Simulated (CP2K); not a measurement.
**doublet [CH4O2]+ at 4 levels**

Wanted: a comparison of 4 runs (UHF/STO-3G, UHF/3-21G, DFTB2, PM6) of doublet [CH4O2]+. 

The results are computed with CP2K 2026.2.

5 further runs of the same task are left out: 4 that didn't finish, 1 set aside as unsound or not needed.

## Step 1: The structure to begin with

[CH4O2]+ has 7 atoms, charge +1, and is taken as a doublet. SMILES of the parent species: `OCO`. The shape is that of a PBE0-D4/def2-TZVP optimisation. This is one conformer, not always the lowest. That shape belongs to the parent species and isn't relaxed for this state.

Bond lengths: O1–C2 1.397 Å, C2–O3 1.397 Å, O1–H4 0.960 Å, C2–H5 1.100 Å, C2–H6 1.090 Å, O3–H7 0.960 Å. Angles: O1–C2–O3 114.1°, O1–C2–H5 110.6°, O1–C2–H6 106.0°, O3–C2–H5 110.6°, O3–C2–H6 106.0°, C2–O1–H4 109.5°, C2–O3–H7 109.5°, H5–C2–H6 109.4°.

## Step 2: A single-point energy at UHF/STO-3G (run 1)

Contents of molecule.inp:

```
&GLOBAL
  PROJECT molecule
  RUN_TYPE ENERGY
  PRINT_LEVEL MEDIUM
&END GLOBAL
&FORCE_EVAL
  METHOD QS
  &DFT
    BASIS_SET_FILE_NAME ./sto_3g.basis
    POTENTIAL_FILE_NAME POTENTIAL
    CHARGE 1
    MULTIPLICITY 2
    SPIN_POLARIZED T
    ! Quickstep
    &QS
      METHOD GAPW
      EPS_DEFAULT 1.0E-10
    &END QS
    ! real-space grids
    &MGRID
      CUTOFF 280
      REL_CUTOFF 50
      NGRIDS 4
    &END MGRID
    &POISSON
      PERIODIC NONE
      POISSON_SOLVER MULTIPOLE
    &END POISSON
    &SCF
      SCF_GUESS ATOMIC
      EPS_SCF 1.0E-06
      MAX_SCF 30
      &OT
        MINIMIZER DIIS
        PRECONDITIONER FULL_ALL
      &END OT
      &OUTER_SCF
        EPS_SCF 1.0E-06
        MAX_SCF 10
      &END OUTER_SCF
    &END SCF
    ! exchange and correlation
    &XC
      &XC_FUNCTIONAL NONE
      &END XC_FUNCTIONAL
      &HF
        FRACTION 1
        &SCREENING
          EPS_SCHWARZ 1.0E-10
        &END SCREENING
        &MEMORY
          MAX_MEMORY 1050
        &END MEMORY
      &END HF
    &END XC
    ! extra output
    &PRINT
      &MOMENTS
        PERIODIC F
        REFERENCE COM
        MAX_MOMENT 1
      &END MOMENTS
      &MO_CUBES
        NLUMO 3
        NHOMO -1
        WRITE_CUBE F
      &END MO_CUBES
      &LOWDIN ON
      &END LOWDIN
      &HIRSHFELD OFF
      &END HIRSHFELD
      &MO_MOLDEN ON
        NDIGITS 8
        NLUMO 3
      &END MO_MOLDEN
    &END PRINT
  &END DFT
  &SUBSYS
    &CELL
      ABC 9.6 8.7 9.4
      PERIODIC NONE
    &END CELL
    &COORD
      UNIT bohr
      O     -2.2292532    -0.8361660    -0.2155044
      C     -0.1073931     0.4965444     0.6160696
      O      2.1228427    -0.9162337     0.6068289
      H     -2.2111307    -0.9338082    -2.0277895
      H      0.1318084     2.2461663    -0.4792156
      H     -0.4712410     0.9675965     2.5871862
      H      2.7643859    -1.0240804    -1.0875752
    &END COORD
    &TOPOLOGY
      &CENTER_COORDINATES
      &END CENTER_COORDINATES
    &END TOPOLOGY
    &KIND O
      BASIS_SET STO-3G
      POTENTIAL ALL
      LEBEDEV_GRID 194
      RADIAL_GRID 100
    &END KIND
    &KIND C
      BASIS_SET STO-3G
      POTENTIAL ALL
      LEBEDEV_GRID 194
      RADIAL_GRID 100
    &END KIND
    &KIND H
      BASIS_SET STO-3G
      POTENTIAL ALL
      LEBEDEV_GRID 194
      RADIAL_GRID 100
    &END KIND
  &END SUBSYS
&END FORCE_EVAL
```

Command:

```
$ OMP_NUM_THREADS=1 cp2k.psmp -i molecule.inp > molecule.out 2>&1
```

Log:

```text
CP2K| version string:                                       CP2K version 2026.2
[...]
 GLOBAL| Method name                                                        CP2K
[...]
 GLOBAL| Run type                                                         ENERGY
[...]
 DFT| Spin unrestricted (spin-polarized) Kohn-Sham calculation               UKS
 DFT| Multiplicity                                                             2
[...]
 DFT| Charge                                                                   1
[...]
 QS| Method:                                                                GAPW
[...]
 QS| Density cutoff [a.u.]:                                                140.0
[...]
 QS| Relative density cutoff [a.u.]:                                        25.0
[...]
                             - Atoms:                                          7
[...]
                             - Spherical basis functions:                     19
[...]
 Number of electrons:                                                         13
[...]
     1 OT DIIS     0.15E+00    0.5     0.38880973      -171.5463099310 -1.72E+02
[...]
    18 OT DIIS     0.15E+00    0.3     0.00000097      -187.0981606093 -2.63E-10
  *** SCF run converged in    18 steps ***
[...]
  Overlap energy of the core charge distribution:               0.00000169958645
  Self energy of the core charge distribution:               -180.57488291026584
  Core Hamiltonian energy:                                    -17.37683764693570
  Hartree energy:                                              54.94196650539904
  Exchange-correlation energy:                                  0.00000000000000
  Hartree-Fock Exchange energy:                               -22.81093210406499
[...]
                     Mulliken Population Analysis
 #  Atom  Element  Kind  Atomic population (alpha,beta) Net charge  Spin moment
       1     O        1         4.482265     3.420981     0.096754     1.061284
       2     C        2         2.877265     3.013681     0.109053    -0.136416
       3     O        1         4.157859     4.063819    -0.221678     0.094039
       4     H        3         0.267556     0.326825     0.405619    -0.059268
       5     H        3         0.438056     0.399156     0.162788     0.038900
       6     H        3         0.412057     0.404360     0.183583     0.007696
       7     H        3         0.364942     0.371177     0.263881    -0.006235
 # Total charge and spin       13.000000    12.000000     1.000000     1.000000
[...]
 HOMO - LUMO gap [eV] :   13.143916
 ENERGY| Total FORCE_EVAL ( QS ) energy [hartree]           -187.098160609308394
[...]
```

Wall time 17 s (1 thread of Arm Neoverse V1, shared host); peak memory 0.45 GiB.

## Step 3: A single-point energy at UHF/3-21G (run 2)

Contents of gas.inp:

```
&GLOBAL
  PROJECT_NAME gas
  RUN_TYPE ENERGY
  PRINT_LEVEL MEDIUM
&END

&FORCE_EVAL
  METHOD QUICKSTEP
  &DFT
    BASIS_SET_FILE_NAME ./3_21g.basis
    POTENTIAL_FILE_NAME POTENTIAL
    CHARGE 1
    MULTIPLICITY 2
    UKS T
    &QS
      METHOD GAPW
      EPS_DEFAULT 1.0E-10
    &END
    &MGRID
      CUTOFF 280
      REL_CUTOFF 50
      NGRIDS 4
    &END
    &POISSON
      PERIODIC NONE
      POISSON_SOLVER MULTIPOLE
    &END
    &SCF
      SCF_GUESS ATOMIC
      EPS_SCF 1.0E-06
      MAX_SCF 50
      &OT
        MINIMIZER CG
        PRECONDITIONER FULL_ALL
      &END
      &OUTER_SCF
        EPS_SCF 1.0E-06
        MAX_SCF 5
      &END
    &END
    &XC
      &XC_FUNCTIONAL NONE
      &END
      &HF
        FRACTION 1
        &SCREENING
          EPS_SCHWARZ 1.0E-10
        &END
        &MEMORY
          MAX_MEMORY 1050
        &END
      &END
    &END
    &PRINT
      &MOMENTS
        PERIODIC F
        REFERENCE COM
        MAX_MOMENT 1
      &END
      &MO_CUBES
        NLUMO 3
        NHOMO -1
        WRITE_CUBE F
      &END
      &LOWDIN ON
      &END
      &HIRSHFELD OFF
      &END
      &MO_MOLDEN ON
        NDIGITS 8
        NLUMO 3
      &END
    &END
  &END
  &SUBSYS
    # box in angstrom
    &CELL
      ABC 9.6 8.7 9.4
      PERIODIC NONE
    &END
    &COORD
      O     -1.179670    -0.442480    -0.114040
      C     -0.056830     0.262760     0.326010
      O      1.123360    -0.484850     0.321120
      H     -1.170080    -0.494150    -1.073060
      H      0.069750     1.188620    -0.253590
      H     -0.249370     0.512030     1.369080
      H      1.462850    -0.541920    -0.575520
    &END
    &TOPOLOGY
      &CENTER_COORDINATES
      &END
    &END
    &KIND O
      BASIS_SET 3-21G
      POTENTIAL ALL
      LEBEDEV_GRID 194
      RADIAL_GRID 100
    &END
    &KIND C
      BASIS_SET 3-21G
      POTENTIAL ALL
      LEBEDEV_GRID 194
      RADIAL_GRID 100
    &END
    &KIND H
      BASIS_SET 3-21G
      POTENTIAL ALL
      LEBEDEV_GRID 194
      RADIAL_GRID 100
    &END
  &END
&END
```

Command:

```
$ OMP_NUM_THREADS=1 cp2k.psmp -i gas.inp > gas.out 2>&1
```

Log:

```text
CP2K| version string:                                       CP2K version 2026.2
[...]
 GLOBAL| Method name                                                        CP2K
[...]
 GLOBAL| Run type                                                         ENERGY
[...]
 DFT| Spin unrestricted (spin-polarized) Kohn-Sham calculation               UKS
 DFT| Multiplicity                                                             2
[...]
 DFT| Charge                                                                   1
[...]
 QS| Method:                                                                GAPW
[...]
 QS| Density cutoff [a.u.]:                                                140.0
[...]
 QS| Relative density cutoff [a.u.]:                                        25.0
[...]
                             - Atoms:                                          7
[...]
                             - Spherical basis functions:                     35
[...]
 Number of electrons:                                                         13
[...]
     1 OT CG       0.15E+00    0.5     0.16179450      -182.3546041754 -1.82E+02
[...]
    46 OT CG       0.10E+01    0.3     0.00000083      -188.4667060518 -5.59E-10
  *** SCF run converged in    46 steps ***
[...]
  Overlap energy of the core charge distribution:               0.00000169958641
  Self energy of the core charge distribution:               -180.57488291026584
  Core Hamiltonian energy:                                    -17.83176705642089
  Hartree energy:                                              54.97845888858316
  Exchange-correlation energy:                                  0.00000000000000
  Hartree-Fock Exchange energy:                               -22.69784781665685
[...]
                     Mulliken Population Analysis
 #  Atom  Element  Kind  Atomic population (alpha,beta) Net charge  Spin moment
       1     O        1         4.614282     3.573676    -0.187959     1.040606
       2     C        2         2.886532     3.017992     0.095475    -0.131460
       3     O        1         4.337384     4.241524    -0.578908     0.095860
       4     H        3         0.211363     0.261371     0.527266    -0.050007
       5     H        3         0.356705     0.312150     0.331144     0.044555
       6     H        3         0.314171     0.308455     0.377375     0.005716
       7     H        3         0.279562     0.284832     0.435606    -0.005269
 # Total charge and spin       13.000000    12.000000     1.000000     1.000000
[...]
 HOMO - LUMO gap [eV] :   12.415975
 ENERGY| Total FORCE_EVAL ( QS ) energy [hartree]           -188.466706051751771
[...]
```

It took 28 s on 1 thread of Arm Neoverse V1, shared host; peak memory 0.45 GiB.

Run 3 isn't shown in full; the table further down has it.

## Step 4: The energy at PM6 (run 4)

Contents of molecule.inp:

```
&FORCE_EVAL
  METHOD Quickstep
  &DFT
    CHARGE 1
    MULTIPLICITY 2
    LSD T
    # Quickstep
    &QS
      METHOD PM6
      EPS_DEFAULT 1.0E-10
      &SE
        &COULOMB
          CUTOFF [angstrom] 50
          RC_RANGE [angstrom] 0
        &END COULOMB
        &EXCHANGE
          CUTOFF [angstrom] 50
          RC_RANGE [angstrom] 0
        &END EXCHANGE
      &END SE
    &END QS
    &POISSON
      PERIODIC NONE
      POISSON_SOLVER ANALYTIC
    &END POISSON
    # self-consistent field
    &SCF
      SCF_GUESS ATOMIC
      EPS_SCF 1.0E-06
      MAX_SCF 100
      &DIAGONALIZATION
        ALGORITHM STANDARD
      &END DIAGONALIZATION
      &MIXING
        METHOD DIRECT_P_MIXING
        ALPHA 0.4
      &END MIXING
    &END SCF
    &PRINT
      &MOMENTS
        PERIODIC F
        REFERENCE COM
        MAX_MOMENT 1
      &END MOMENTS
      &MO ON
        ENERGIES T
        OCCUPATION_NUMBERS T
        NDIGITS 6
        &EACH
          QS_SCF 0
        &END EACH
        ADD_LAST NUMERIC
      &END MO
      &HIRSHFELD OFF
      &END HIRSHFELD
    &END PRINT
  &END DFT
  # atoms, cell and kinds
  &SUBSYS
    # box in angstrom
    &CELL
      ABC 12.6 11.7 12.4
      PERIODIC NONE
    &END CELL
    &COORD
      O      4.978740     5.084170     5.937950
      C      6.101580     5.789410     6.378000
      O      7.281770     5.041800     6.373110
      H      4.988330     5.032500     4.978930
      H      6.228160     6.715270     5.798400
      H      5.909040     6.038680     7.421070
      H      7.621260     4.984730     5.476470
    &END COORD
  &END SUBSYS
&END FORCE_EVAL
&GLOBAL
  PROJECT molecule
  RUN_TYPE ENERGY
  PRINT_LEVEL MEDIUM
&END GLOBAL
```

Command:

```
$ OMP_NUM_THREADS=1 cp2k.psmp -i molecule.inp -o molecule.out
```

Log:

```text
CP2K| version string:                                       CP2K version 2026.2
[...]
 GLOBAL| Method name                                                        CP2K
[...]
 GLOBAL| Run type                                                         ENERGY
[...]
                             - Atoms:                                          7
[...]
                             - Spherical basis functions:                     16
[...]
 Number of electrons:                                                         10
[...]
     1 P_Mix/Diag. 0.40E+00    0.0     0.37076225       -22.7486311310 -2.27E+01
[...]
    35 DIIS/Diag.  0.43E-06    0.0     0.00000078       -27.5276825700 -7.12E-12
  *** SCF run converged in    35 steps ***
  Core-core repulsion energy [eV]:                           1098.82405651657518
  Core Hamiltonian energy [eV]:                             -1220.06993990238607
  Two-electron integral energy [eV]:                        -1255.64090741762493
  Electronic energy [eV]:                                   -1847.89039361119876
  Total energy [eV]:                                         -749.06633709462335
  Atomic reference energy [eV]:                               756.05720966615911
  Heat of formation [kcal/mol]:                               161.21336409551455
[...]
 SE_DIPOLE| Moment [Debye]         -0.54867235      -1.86831771       2.66297466
 SE_DIPOLE| Derivative [a.u.]       0.00000000       0.00000000       0.00000000
 ENERGY| Total FORCE_EVAL ( QS ) energy [hartree]            -27.527682570033782
[...]
```

Run time: 0.3 s. Hardware: 1 thread of Arm Neoverse V1, shared host.

## Step 5: Overview of the runs

```
run       level  iteration cap  ot minimizer  energy (Eh)  HOMO energy (eV)  wall time
  1  UHF/STO-3G             30          DIIS  -187.098161            -18.20       17 s
  2   UHF/3-21G             50            CG  -188.466706            -20.10       28 s
  3       DFTB2             40            CG    -9.442180                 –      1.4 s
  4         PM6            100             –   -27.527683            -17.52      0.3 s
```

## Step 6: What came out

```
                                 quantity           value
                      run 4: total energy    -27.52768 Eh
run 4: HOMO energy (highest over α and β)       -17.52 eV
                 run 4: heat of formation  161.2 kcal/mol
```

What this shows: In run 1 the basis is minimal, so the values are rough. Force-field and semi-empirical energies have zeros of their own, so their totals don't compare. All runs together took 46 s, the longest 28 s.
